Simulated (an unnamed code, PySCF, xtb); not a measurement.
Noncovalent pair: H2S (SMILES S) (first 3 atoms) with H2S (SMILES S); geometry from B3LYP-D3(BJ)/def2-TZVP, rigid monomers moved along the line of their centres of mass till S1···H5 is 4.88 Å.
(charge 0, multiplicity 1):
```xyz
6

S     -0.53155    -0.17018    -0.04666
H      0.13574     0.98160    -0.22418
H      0.51172    -0.91038    -0.45543
S      1.90831    -0.60694     5.65772
H      1.25450    -0.51522     4.48310
H      0.82777    -1.08477     6.29488
```

Monomers are frozen at their geometry in the pair; levels with a basis set take the counterpoise correction. Rows marked so take none.

Correlated levels freeze the cores. CBS(a, b) extrapolates the correlation energy as X⁻³ and adds the Hartree–Fock energy of set b. Rows in 3-21G carry no dispersion term and start afresh at each structure.

Codes used: unnamed code (Gaussian orbitals); PySCF for 3-21G rows; xtb for the GFN methods. Each number belongs to the level named beside it.

What is the computed interaction energy (GFN2-xTB)?

-0.4 kcal/mol

The unnamed code is a quantum-chemistry and plane-wave program.
